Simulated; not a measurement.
How the smallest direct gap on the k points sampled of rock-salt YN moves with the method

No measured gap is used here.

| level (code) | value (eV) | cell (Å³/atom) |
|---|---|---|
| LDA | 0.47 | 14.50 |
| BLYP | 0.69 | 14.50 |
| PBE | 0.56 | 14.50 |
| PBEsol | 0.48 | 14.50 |
| rVV10 | 0.65 | 14.97 |
| r²SCAN+rVV10 | 0.94 | 14.57 |
| dielectric-dependent PBE hybrid | 1.02 | 14.50 |
| HSE06+SOC | 1.47 | 14.50 |
| HSE06-D3(BJ) | 1.45 | 14.11 |
| LC-ωPBE | 6.34 | 14.50 |
| r²SCAN0 | 2.48 | 14.50 |
| Hartree–Fock | 8.38 | 14.50 |

At these levels the smallest gap is indirect and lower: LDA 0.09, BLYP 0.33, PBE 0.18, PBEsol 0.10, rVV10 0.25, r²SCAN+rVV10 0.54, dielectric-dependent PBE hybrid 0.61, HSE06+SOC 1.05, HSE06-D3(BJ) 1.03, LC-ωPBE 5.72, r²SCAN0 2.02, Hartree–Fock 7.73 eV. Computed values are for a static lattice. Levels without +SOC have no spin–orbit coupling; where heavier elements are present it shifts gaps, mostly down, and can invert bands.  Values are at a published cell (14.50 Å³/atom) unless named here; rVV10 at the level's own relaxed cell; r²SCAN+rVV10 at the level's own relaxed cell; HSE06-D3(BJ) at the level's own relaxed cell; LC-ωPBE at the level's own relaxed cell. Cutoffs and k meshes differ between the levels. The program's density-functional and Hartree–Fock values are scalar-relativistic unless marked +SOC, with PAW data made under PBE.

The program is an electronic-structure code.
